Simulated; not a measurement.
Input file for the program: U-CCSD(T)/cc-pVTZ on H2, a point of a bond scan (R = 2.009 Å).

Input:
```yaml
crystal:
  periodic: [false, false, false]
  atoms:
    - {symbol: H, position_ang: [-0.00000000, -0.00000000, -0.37197904]}
    - {symbol: H, position_ang: [0.00000000, 0.00000000, 1.63670778]}
basis:
  gaussian:
    orbitals: cc-pVTZ
correlation: {method: ccsd_t, electrons: outside_noble_gas}
scf: {omitted_lower_state_checks: [cluster_reference]}
magnetization: {spin_polarized: true, initial_magnetization: 0}
```

It printed:

```
WARN dft: RAYON_NUM_THREADS=2 ignored (pool sized by the plan → 2); use --threads N
Functional definition: HF
these checks for a lower state are left out or cut short: cluster_reference
integrals: 0.00 GiB planned
135 factors; integrals over basis functions are off by at most 1.5e-3 eV
mean field: 0.04 GiB planned
mean field evaluation 1: about -25.1251 eV, gradient 1.4e0 eV
mean field evaluation 2: about -25.1201 eV, gradient 1.4e0 eV
mean field evaluation 4: about -25.1439 eV, gradient 8.3e-3 eV
mean field evaluation 8: about -25.1437 eV, gradient 7.0e-8 eV
mean field evaluation 16: about -27.3143 eV, gradient 1.2e-3 eV
mean field evaluation 32: about -25.1437 eV, gradient 3.3e-4 eV
mean field -27.31433419 eV, -1.0037832671 hartree, gradient 3.8e-6 eV, S^2 0.905567; 5 other end points of the search recorded, 0 dependent functions left out
reference -27.31433419 eV, -1.0037832671 hartree; 1, 1 occupied and 27, 27 virtual orbitals, 135 factors
second order -0.05656470 eV of doubles, -0.00000000 eV of singles
coupled cluster: 0.05 GiB planned
cycle   1  -0.07320405 eV  change   -1.7e-2 eV  update   1.9e-2
cycle   2  -0.09921854 eV  change   -2.6e-2 eV  update   1.6e-2
cycle   3  -0.11247541 eV  change   -1.3e-2 eV  update   1.3e-2
cycle   4  -0.13086600 eV  change   -1.8e-2 eV  update   1.2e-2
cycle   5  -0.35339192 eV  change   -2.2e-1 eV  update   1.2e-2
cycle   6  -0.31313718 eV  change    4.0e-2 eV  update   7.6e-3
cycle   7  -0.50020498 eV  change   -1.9e-1 eV  update   7.0e-3
cycle   8  -0.38691728 eV  change    1.1e-1 eV  update   7.8e-3
cycle   9  -0.44243253 eV  change   -5.6e-2 eV  update   4.4e-3
cycle  10  -0.44438831 eV  change   -2.0e-3 eV  update   2.0e-4
cycle  11  -0.44077931 eV  change    3.6e-3 eV  update   3.3e-4
cycle  12  -0.44119797 eV  change   -4.2e-4 eV  update   8.7e-6
cycle  13  -0.44086089 eV  change    3.4e-4 eV  update   3.4e-5
cycle  14  -0.44086200 eV  change   -1.1e-6 eV  update   7.1e-7
cycle  15  -0.44085347 eV  change    8.5e-6 eV  update   8.1e-7
cycle  16  -0.44085389 eV  change   -4.2e-7 eV  update   1.1e-7
coupled cluster: 0.05 GiB planned
perturbative correction 0.00000000 eV, 0.0000000000 hartree
WARN: these amplitudes may be one of several solutions (largest doubles amplitude 0.63, level shift 0.00 eV)
Total energy: -27.75518807 eV, -1.0199843486 hartree
Checks for a lower state left out: cluster_reference
```

The run converged. Its determinant has ⟨S²⟩ = 0.91, a mixture of spin states.

Warnings raised: other roots.

Cost: around 0.4 core-seconds (rough).
